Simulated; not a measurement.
System: InS (Pnnm, No. 58). Method: PBEsol (plane waves, PAW).

Input file:

Input:
```yaml
crystal:
  lattice:
    - [4.443, 0.0, 0.0]
    - [0.0, 10.642, 0.0]
    - [0.0, 0.0, 3.94]
  atoms:
    - { symbol: In, position: [0.125, 0.121, 0.0] }
    - { symbol: In, position: [0.875, 0.879, 0.0] }
    - { symbol: In, position: [0.625, 0.379, 0.5] }
    - { symbol: In, position: [0.375, 0.621, 0.5] }
    - { symbol: S, position: [0.995, 0.355, 0.0] }
    - { symbol: S, position: [0.005, 0.645, 0.0] }
    - { symbol: S, position: [0.495, 0.145, 0.5] }
    - { symbol: S, position: [0.505, 0.855, 0.5] }
basis:
  ecutwfc: 520
  ecutrho_ratio: 4
  xc_grid: 2
kpoints:
  mp_grid: { grid: [8, 4, 8] }
  band_path:
    path:
      - [0.0, 0.0, 0.0]
      - [0.083333, 0.0, 0.0]
      - [0.166667, 0.0, 0.0]
      - [0.25, 0.0, 0.0]
      - [0.333333, 0.0, 0.0]
      - [0.416667, 0.0, 0.0]
      - [0.5, 0.0, 0.0]
      - [0.5, 0.25, 0.0]
      - [0.5, 0.5, 0.0]
      - [0.416667, 0.5, 0.0]
      - [0.333333, 0.5, 0.0]
      - [0.25, 0.5, 0.0]
      - [0.166667, 0.5, 0.0]
      - [0.083333, 0.5, 0.0]
      - [0.0, 0.5, 0.0]
      - [0.0, 0.25, 0.0]
      - [0.0, 0.0, 0.071429]
      - [0.0, 0.0, 0.142857]
      - [0.0, 0.0, 0.214286]
      - [0.0, 0.0, 0.285714]
      - [0.0, 0.0, 0.357143]
      - [0.0, 0.0, 0.428571]
      - [0.0, 0.0, 0.5]
      - [0.083333, 0.0, 0.5]
      - [0.166667, 0.0, 0.5]
      - [0.25, 0.0, 0.5]
      - [0.333333, 0.0, 0.5]
      - [0.416667, 0.0, 0.5]
      - [0.5, 0.0, 0.5]
      - [0.5, 0.25, 0.5]
      - [0.5, 0.5, 0.5]
      - [0.416667, 0.5, 0.5]
      - [0.333333, 0.5, 0.5]
      - [0.25, 0.5, 0.5]
      - [0.166667, 0.5, 0.5]
      - [0.083333, 0.5, 0.5]
      - [0.0, 0.5, 0.5]
      - [0.0, 0.25, 0.5]
      - [0.5, 0.0, 0.071429]
      - [0.5, 0.0, 0.142857]
      - [0.5, 0.0, 0.214286]
      - [0.5, 0.0, 0.285714]
      - [0.5, 0.0, 0.357143]
      - [0.5, 0.0, 0.428571]
      - [0.0, 0.5, 0.071429]
      - [0.0, 0.5, 0.142857]
      - [0.0, 0.5, 0.214286]
      - [0.0, 0.5, 0.285714]
      - [0.0, 0.5, 0.357143]
      - [0.0, 0.5, 0.428571]
      - [0.5, 0.5, 0.071429]
      - [0.5, 0.5, 0.142857]
      - [0.5, 0.5, 0.214286]
      - [0.5, 0.5, 0.285714]
      - [0.5, 0.5, 0.357143]
      - [0.5, 0.5, 0.428571]
    npoints: 1
hamiltonian:
  xc: pbesol
  dispersion: none
  pseudopotentials: { kind: paw }
scf:
  occupations: { method: fermi_dirac, width: 0.01 }
  convergence: { dr2_threshold: 0.0000000008 }
output:
  forces: true
  stress: true
  eigenvalues: true
  write_bands: true
```

The run printed, among other lines:

```
Crystal: 8 atoms, lattice volume = 186.293 Å³
Basis set: ecut = 520 eV, 5025 PW (Γ), exchange–correlation on 72×160×60 points (8 copies of the dense FFT grid, shifted against one another)
Bands: 46, of which v1, the nominal top of the filled ones, is band 38 counted from 1 (37 counted from 0)
Symmetry: 8 space group operations
Space group: Pnnm (ITA 58), of the structure as read, at distance tolerance 5.7e-5 Å
k-points: 75 of 256
Functional: x = pbesol(κ = 0.804, μ = 0.12345679012345678), c = pbesol(β = 0.046)
SCF iter   1: F=—  HF=-25645.477444 eV  |F-HF|=—  |Δ(HF+E_count)|=         —  Δρ=6.94e-3  dr2=1.61e-1
SCF iter   2: F=—  HF=-25645.441391 eV  |F-HF|=—  |Δ(HF+E_count)|=   3.61e-2  Δρ=3.20e-3  dr2=3.75e-2
  ...
SCF iter   7: F=—  HF=-25645.431259 eV  |F-HF|=—  |Δ(HF+E_count)|=   3.23e-8  Δρ=1.30e-6  dr2=4.31e-9
SCF iter   8: F=-25645.431259 eV  HF=-25645.431259 eV  |F-HF|=3.64e-12  |Δ(HF+E_count)|=  2.29e-10  Δρ=3.69e-7  dr2=2.50e-10
SCF 1 converged in 8 iterations: F = -25645.431259 eV  dr2 = 2.50e-10
SCF converged after 8 iterations
Free energy (F): -25645.431259 eV
Internal energy: -25645.431259 eV  (E = F + TS)
E sigma→0 (E₀):  -25645.431259 eV
Fermi energy:    8.059264 eV
--- Stress (GPa, compression-positive) ---
       -0.808175       0.000000       0.000000
        0.000000      -1.882968       0.000000
        0.000000       0.000000      -0.371719
  P = ⅓ Tr σ = -1.0210 GPa (-10.210 kbar)
```

The PAW data were made under PBE.

Note: cell and atoms aren't relaxed at this level (pressure -1.0 GPa).

The result took about 40 core-seconds (a rough figure).
